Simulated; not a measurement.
# One shape, several levels: quartet H2NO

Wanted: a comparison of 6 runs (U-r2SCAN/STO-3G, U-revPBE/STO-3G, U-wB97M-V/STO-3G, U-wB97X/STO-3G, UBLYP/STO-3G, UPBE0/STO-3G) of quartet H2NO. 

Program for the calculation: unnamed code.

54 further runs of the same task are left out: 4 that didn't finish, 50 set aside as unsound or not needed.

### Step 1. Starting point

H2NO has 4 atoms, charge 0, and is taken as a quartet. As SMILES of the parent species, `N[O]`. The coordinates come from a GFN2-xTB relaxation. That shape belongs to the parent species and isn't relaxed for this state.

Bond lengths: N1–O2 1.277 Å, N1–H3 1.017 Å, N1–H4 1.017 Å. Angles: O2–N1–H3 118.4°, O2–N1–H4 118.4°, H3–N1–H4 119.4°.

### Step 2. A single-point energy at U-r2SCAN/STO-3G (run 1)

run.yaml reads:

```yaml
basis:
  gaussian:
    orbitals: STO-3G
crystal:
  periodic: [false, false, false]
  atoms:
    - {symbol: N, position_ang: [-0.015110, 0.041110, -0.107550]}
    - {symbol: O, position_ang: [0.804330, 0.357230, 0.819800]}
    - {symbol: H, position_ang: [-0.968410, 0.390510, -0.050090]}
    - {symbol: H, position_ang: [0.179190, -0.788850, -0.662160]}
total_charge: 0
magnetization:
  spin_polarized: true
  initial_magnetization: 3
hamiltonian:
  xc: r2scan
accuracy: high
```

Command:

```
$ dft run run.yaml --threads 1 --pin off --max-ram 2610MiB --events-out events.jsonl --progress --plain --runs-dir runs
```

Standard output:

```text
Warning: RAYON_NUM_THREADS=1 ignored (pool sized by the plan → 1); use --threads N
Functional definition: r2SCAN
  name "r2SCAN"
  parameter k0 = 0.174
  parameter k1 = 0.065
  parameter a1 = 4.9479
  exchange = r2scan_x(k0 = k0, k1 = k1, a1 = a1)
  correlation = r2scan_c
188 factors; integrals over basis functions are off by at most 1.2e-8 eV
mean field evaluation 1: about -3506.6218 eV, gradient 1.2e1 eV
mean field evaluation 2: about -3502.5055 eV, gradient 2.5e1 eV
mean field evaluation 4: about -3507.6990 eV, gradient 4.9e-1 eV
mean field evaluation 8: about -3507.6935 eV, gradient 5.2e-3 eV
mean field evaluation 16: about -3507.6935 eV, gradient 7.6e-6 eV
mean field -3507.69348637 eV, -128.9053580240 hartree, gradient 3.5e-8 eV, S^2 3.753867; 0 other end points of the search recorded, 0 dependent functions left out
reference -3507.69348696 eV, -128.9053580458 hartree; 10, 7 occupied and 2, 5 virtual orbitals, 188 factors
Total energy: -3507.69348696 eV, -128.9053580458 hartree
```

It took 2.1 s on 1 thread of Arm Neoverse V2, shared host; peak memory 0.17 GiB.

### Step 3. The energy at U-revPBE/STO-3G (run 2)

Edit run.yaml of step 2 so:

```diff
@@ -1,4 +1 @@
-basis:
-  gaussian:
-    orbitals: STO-3G
 crystal:
@@ -10,3 +7,5 @@
     - {symbol: H, position_ang: [0.179190, -0.788850, -0.662160]}
-total_charge: 0
+basis:
+  gaussian:
+    orbitals: STO-3G
 magnetization:
@@ -15,3 +14,3 @@
 hamiltonian:
-  xc: r2scan
+  xc: {name: revPBE}
 accuracy: high
```

Command:

```
$ dft run run.yaml --threads 1 --pin off --max-ram 2610MiB --events-out events.jsonl --progress --plain --runs-dir runs
```

Standard output:

```text
Warning: RAYON_NUM_THREADS=1 ignored (pool sized by the plan → 1); use --threads N
Functional definition: revPBE
  name "revPBE"
  parameter kappa = 1.245
  parameter beta = 0.06672455060314922
  exchange = pbe_x(kappa = kappa, mu = beta*pi^2/3)
  correlation = pbe_c(beta = beta)
188 factors; integrals over basis functions are off by at most 1.2e-8 eV
mean field evaluation 1: about -3506.8891 eV, gradient 1.4e1 eV
mean field evaluation 2: about -3498.2202 eV, gradient 3.4e1 eV
mean field evaluation 4: about -3508.2979 eV, gradient 6.1e-1 eV
mean field evaluation 8: about -3508.2990 eV, gradient 1.1e-2 eV
mean field evaluation 16: about -3508.2990 eV, gradient 1.3e-6 eV
mean field -3508.29896507 eV, -128.9276089558 hartree, gradient 3.2e-8 eV, S^2 3.751743; 0 other end points of the search recorded, 0 dependent functions left out
reference -3508.29896673 eV, -128.9276090169 hartree; 10, 7 occupied and 2, 5 virtual orbitals, 188 factors
Total energy: -3508.29896673 eV, -128.9276090169 hartree
```

Wall time 0.8 s (1 thread of Arm Neoverse V2, shared host); peak memory 0.1 GiB.

Runs 3 to 5 aren't shown in full; the table further down has their settings and results.

### Step 4. The energy at UPBE0/STO-3G (run 6)

input.yaml reads:

```yaml
crystal:
  periodic: [false, false, false]
  atoms:
    - symbol: N
      position_ang: [-0.015110, 0.041110, -0.107550]
    - symbol: O
      position_ang: [0.804330, 0.357230, 0.819800]
    - symbol: H
      position_ang: [-0.968410, 0.390510, -0.050090]
    - symbol: H
      position_ang: [0.179190, -0.788850, -0.662160]
basis:
  gaussian:
    orbitals: STO-3G
total_charge: 0
magnetization:
  spin_polarized: true
  initial_magnetization: 3
hamiltonian:
  xc: {name: PBE0}
accuracy: high
```

Command:

```
$ dft run input.yaml --threads 1 --pin off --max-ram 2610MiB --events-out events.jsonl --progress --plain --runs-dir runs
```

Standard output:

```text
Warning: RAYON_NUM_THREADS=1 ignored (pool sized by the plan → 1); use --threads N
Functional definition: PBE0
  name "PBE0"
  parameter a = 0.25
  parameter kappa = 0.804
  parameter beta = 0.06672455060314922
  exchange = (1 - a)*pbe_x(kappa = kappa, mu = beta*pi^2/3) + a*exact_x
  correlation = pbe_c(beta = beta)
188 factors; integrals over basis functions are off by at most 1.2e-8 eV
mean field evaluation 1: about -3504.6465 eV, gradient 9.4e0 eV
mean field evaluation 2: about -3503.9618 eV, gradient 1.4e1 eV
mean field evaluation 4: about -3505.3707 eV, gradient 4.3e-1 eV
mean field evaluation 8: about -3505.4348 eV, gradient 2.1e-2 eV
mean field evaluation 16: about -3505.4348 eV, gradient 4.8e-6 eV
mean field -3505.43477470 eV, -128.8223519011 hartree, gradient 4.7e-8 eV, S^2 3.753999; 0 other end points of the search recorded, 0 dependent functions left out
reference -3505.43477570 eV, -128.8223519380 hartree; 10, 7 occupied and 2, 5 virtual orbitals, 188 factors
Total energy: -3505.43477570 eV, -128.8223519380 hartree
```

Wall time 0.86 s (1 thread of Arm Neoverse V2, shared host); peak memory 0.1 GiB.

### Step 5. The series

```
run             level  energy (Eh)   ⟨S²⟩  wall time
  1   U-r2SCAN/STO-3G  -128.905358  3.754      2.1 s
  2   U-revPBE/STO-3G  -128.927609  3.752      0.8 s
  3  U-wB97M-V/STO-3G  -128.928969  3.753      9.9 s
  4    U-wB97X/STO-3G  -128.922634  3.753      4.5 s
  5      UBLYP/STO-3G  -128.899373  3.752     0.78 s
  6      UPBE0/STO-3G  -128.822352  3.754     0.86 s
```

### Step 6. Outcome

```
           quantity          value
run 6: total energy  -128.82235 Eh
        run 6: ⟨S²⟩          3.754
```

In words: Totals of different functionals can't be ranked against each other. In runs 1, 2, 3, 4, 5, 6 the basis is minimal, so the values are rough. All runs together took 19 s, the longest 9.9 s.
